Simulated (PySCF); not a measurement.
**SiH2S (SMILES [SiH]S) at 6 levels**

We compute a comparison of 6 runs (B2PLYP/STO-6G, UPBE0/STO-6G, CCSDT/STO-6G, NEVPT2(12,10)/STO-6G, CCSD(T)/STO-6G, FCI/STO-6G) of SiH2S. The job is set up through a Python script.

The calculation is run with PySCF 2.14.0.

4 further runs of the same task are left out: 4 set aside as unsound or not needed.

## 1. The structure to begin with

SiH2S has 4 atoms, charge 0, and is taken as a singlet. SMILES: `[SiH]S`. The Si1–H3 distance was set to 2.288 Å, away from the relaxed value. At this shape a bond of the SMILES string is far longer than usual.

Bond lengths: Si1–S2 2.115 Å, S2–H4 1.346 Å. Angles: Si1–S2–H4 97.5°. A long bond or contact: Si1–H3 2.288 Å.

## 2. A single-point energy at B2PLYP/STO-6G (run 1)

job.py

```python
from pyscf import gto, dft, mp

mol = gto.M(
    atom=[
    ('Si', (-0.902957, -1.016199, -0.249054)),
    ('S', (-0.449657, 1.017001, -0.616754)),
    ('H', (1.017500, -1.190800, 0.981400)),
    ('H', (-1.529857, 1.304201, -1.366354)),
],
    verbose=4,
    max_memory=1860,
    basis='sto-6g',
)

calc0 = dft.RKS(mol, xc='0.53*HF + 0.47*B88, 0.73*LYP')
calc0.grids.level = 5
calc0.conv_tol = 1e-10
calc0.kernel()
if not calc0.converged:
    calc0 = calc0.newton().run(calc0.mo_coeff, calc0.mo_occ)

pt = mp.MP2(calc0, frozen=10).run()
energy = calc0.e_tot + 0.27 * pt.e_corr
print('PT2 part  %.8f' % (0.27 * pt.e_corr))
print('E = %.10f Eh' % energy)
```

Started as:

```
$ OMP_NUM_THREADS=1 python job.py
```

What it wrote:

```text
PySCF version 2.14.0

[... 74 lines left out ...]
converged SCF energy = -685.918209377916
[... 1 line left out ...]
******** <class 'pyscf.mp.mp2.RMP2'> ********
nocc = 6, nmo = 10
frozen orbitals 10
E(RMP2) = -686.044304717871  E_corr = -0.126095339954205
E(SCS-RMP2) = -686.059153095133  E_corr = -0.140943717216735
E_corr(same-spin) = -0.0119661816095907
E_corr(oppo-spin) = -0.114129158344615
PT2 part  -0.03404574
E = -685.9522551197 Eh
```

Wall time 3.6 s (1 thread of Arm Neoverse V1, shared host); peak memory 0.2 GiB.

## 3. A single-point energy at UPBE0/STO-6G (run 2)

run.py

```python
from pyscf import gto, dft

mol = gto.Mole()
mol.atom = '''
Si    -1.706341    -1.920338    -0.470644
S     -0.849729     1.921853    -1.165496
H      1.922796    -2.250286     1.854577
H     -2.891011     2.464583    -2.582035
'''
mol.unit = 'bohr'
mol.basis = 'sto-6g'
mol.max_memory = 1860
mol.verbose = 4
mol.build()

calc0 = dft.UKS(mol, xc='pbe0')
calc0.grids.level = 5
calc0.conv_tol = 1e-10
calc0.kernel()
if not calc0.converged:
    calc0 = calc0.newton().run(calc0.mo_coeff, calc0.mo_occ)
for _ in range(3):
    mo, _, stable, _ = calc0.stability(return_status=True)
    if stable:
        break
    calc0.kernel(calc0.make_rdm1(mo, calc0.mo_occ))

energy = calc0.e_tot
print(f'total energy: {energy:.8f} hartree')
```

Started as:

```
$ OMP_NUM_THREADS=1 python run.py
```

What it wrote:

```text
PySCF version 2.14.0

[... 109 lines left out ...]
converged SCF energy = -686.013054911291  <S^2> = 2.0605739e-13  2S+1 = 1
[... 2 lines left out ...]
total energy: -686.01305491 hartree
```

Run time: 11 s. Hardware: 1 thread of Arm Neoverse V1, shared host; peak memory 0.33 GiB.

Runs 3 to 5 aren't shown in full; the table further down has their settings and results.

## 4. A single-point energy at FCI/STO-6G (run 6)

job.py

```python
from pyscf import gto, mcscf
from pyscf import fci

system = gto.M(
    atom='Si -0.902957 -1.016199 -0.249054; S -0.449657 1.017001 -0.616754; H 1.017500 -1.190800 0.981400; H -1.529857 1.304201 -1.366354',
    verbose=3,
    spin=0,
    max_memory=1860,
    basis='sto-6g',
)

myscf = system.RHF()
myscf.conv_tol = 1e-10
myscf.kernel()
if not myscf.converged:
    myscf = myscf.newton().run(myscf.mo_coeff, myscf.mo_occ)

cas = mcscf.CASCI(myscf, myscf.mo_coeff.shape[-1] - 10, (system.nelec[0] - 10, system.nelec[1] - 10))  # full CI above the frozen core
cas.fcisolver = fci.direct_spin0.FCI(system)  # even spin states alone
cas.kernel()
print('<S^2> = %.4f' % cas.fcisolver.spin_square(cas.ci, cas.ncas, cas.nelecas)[0])
e_tot = cas.e_tot
print('E(%s) = %.9f' % ('FCI', e_tot))
```

Started as:

```
$ OMP_NUM_THREADS=1 python job.py
```

What it wrote:

```text
converged SCF energy = -685.032230370359
CASCI E = -685.162655375557  E(CI) = -25.7249455906950  S^2 = 0.0000000
<S^2> = 0.0000
E(FCI) = -685.162655376
```

It took 1.5 s on 1 thread of Arm Neoverse V1, shared host; peak memory 0.12 GiB.

## 5. Overview of the runs

| run | level | frozen core orbitals | follow instability | energy (Eh) | dipole moment (D) of the reference | HOMO energy (eV) | LUMO energy (eV) | wall time |
| --- | --- | --- | --- | --- | --- | --- | --- | --- |
| 1 | B2PLYP/STO-6G | 10 | – | -685.952255 | 2.67 | -3.83 | 2.89 | 3.6 s |
| 2 | UPBE0/STO-6G | – | yes | -686.013055 | 2.57 | -2.96 | 1.48 | 11 s |
| 3 | CCSDT/STO-6G | 10 | – | -685.162958 | 2.88 | -5.26 | 5.39 | 1.4 s |
| 4 | NEVPT2(12,10)/STO-6G | – | – | -685.165578 | 2.88 | -5.26 | 5.39 | 29 s |
| 5 | CCSD(T)/STO-6G | 10 | – | -685.162088 | 2.88 | -5.26 | 5.39 | 1.3 s |
| 6 | FCI/STO-6G | 10 | – | -685.162655 | 2.88 | -5.26 | 5.39 | 1.5 s |

## 6. What came out

```
                                           quantity          value
                                run 6: total energy  -685.16266 Eh
        run 6: dipole moment (Hartree–Fock density)         2.88 D
         run 6: HOMO energy (Hartree–Fock orbitals)       -5.26 eV
         run 6: LUMO energy (Hartree–Fock orbitals)        5.39 eV
       run 6: HOMO–LUMO gap (Hartree–Fock orbitals)       10.65 eV
run 6: correlation energy (10 core orbitals frozen)     -130.4 mEh
```

In words: Against full CI in this basis: CCSDT -0.3 mEh; CCSD(T) +0.6 mEh. Totals of different functionals can't be ranked against each other. In run 5 the T1 diagnostic is large, so a single reference may not serve. In runs 1, 2, 3, 4, 5, 6 the basis is minimal, so the values are rough. All runs together took 48 s, the longest 29 s.
